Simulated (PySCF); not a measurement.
# [CF3]− (SMILES F[C-](F)F) at PBE0/STO-3G

What is the energy change on altering one bond length of [CF3]− at PBE0/STO-3G? 

Program for the calculation: PySCF 2.14.0.

## 1. The structure to begin with

The species is [CF3]− (4 atoms), meant as a singlet with charge -1. As SMILES, `F[C-](F)F`. Geometry: relaxed at PBE0-D4/def2-TZVPD.

Bond lengths: F1–C2 1.420 Å, C2–F3 1.420 Å, C2–F4 1.420 Å. Angles: F1–C2–F3 100.0°, F1–C2–F4 100.0°, F3–C2–F4 100.0°.

## 2. A single-point energy at PBE0/STO-3G

Contents of calc.py:

```python
from pyscf import gto, dft

mol = gto.M(
    atom=[
    ('F', (-1.222100, 0.038800, 0.331900)),
    ('C', (-0.066700, -0.100500, -0.481500)),
    ('F', (0.670200, -1.034400, 0.293700)),
    ('F', (0.618700, 1.096100, -0.144200)),
],
    max_memory=1860,
    verbose=3,
    spin=0,
    charge=-1,
    basis='sto-3g',
)

ks = dft.RKS(mol, xc='pbe0')
ks.conv_tol = 1e-10
ks.grids.level = 5
ks.kernel()
if not ks.converged:
    ks = ks.newton().run(ks.mo_coeff, ks.mo_occ)

e_tot = ks.e_tot
print('E(%s) = %.9f' % ('PBE0', e_tot))
```

Started as:

```
$ OMP_NUM_THREADS=1 python calc.py
```

What it wrote:

```text
converged SCF energy = -332.329201504912
E(PBE0) = -332.329201505
```

Wall time 2.7 s (1 thread of Arm Neoverse V2, shared host); peak memory 0.2 GiB.

## 3. The distorted shape at the same level

Contents of calc.py:

```python
from pyscf import gto, dft

mol = gto.M(
    atom='''
F   -2.146396   0.150237   0.982603
C   -0.066700  -0.100500  -0.481500
F    0.670200  -1.034400   0.293700
F    0.618700   1.096100  -0.144200
''',
    basis='sto-3g',
    verbose=3,
    spin=0,
    max_memory=1860,
    charge=-1,
)

mf = dft.RKS(mol)
mf.xc = 'pbe0'
mf.grids.level = 5
mf.conv_tol = 1e-10
mf.kernel()
if not mf.converged:
    mf = mf.newton().run(mf.mo_coeff, mf.mo_occ)

etot = mf.e_tot
print('Final energy', etot)
```

Started as:

```
$ OMP_NUM_THREADS=1 python calc.py
```

What it wrote:

```text
converged SCF energy = -332.183891646158
Final energy -332.18389164615775
```

It took 4.2 s on 1 thread of Arm Neoverse V2, shared host; peak memory 0.2 GiB.

## 4. Outcome

At PBE0/STO-3G:

| quantity | value |
| --- | --- |
| first shape: total energy | -332.32920 Eh |
| first shape: HOMO energy | 7.91 eV |
| first shape: LUMO energy | 19.66 eV |
| first shape: HOMO–LUMO gap (to an unbound level, set by the basis) | 11.75 eV |
| distorted shape: total energy | -332.18389 Eh |
| distorted shape: HOMO energy | 7.34 eV |
| distorted shape: LUMO energy | 10.61 eV |
| distorted shape: HOMO–LUMO gap (to an unbound level, set by the basis) | 3.26 eV |
| energy change with the F1–C2 bond stretched from 1.420 to 2.556 Å | 3.954 eV |

In words: With the F1–C2 bond stretched from 1.420 to 2.556 Å the energy rises by 3.95 eV (382 kJ/mol). The first shape isn't relaxed at this level, so the change isn't measured from a minimum. The minimal basis adds a large error of its own. Mulliken charges (first shape) run from -0.28 on F1 to -0.17 on C2; they depend strongly on the basis. The HOMO (first shape) lies at positive energy, 7.91 eV; only total energies tell whether the electron is bound. The HOMO (distorted shape) lies at positive energy, 7.34 eV; only total energies tell whether the electron is bound.
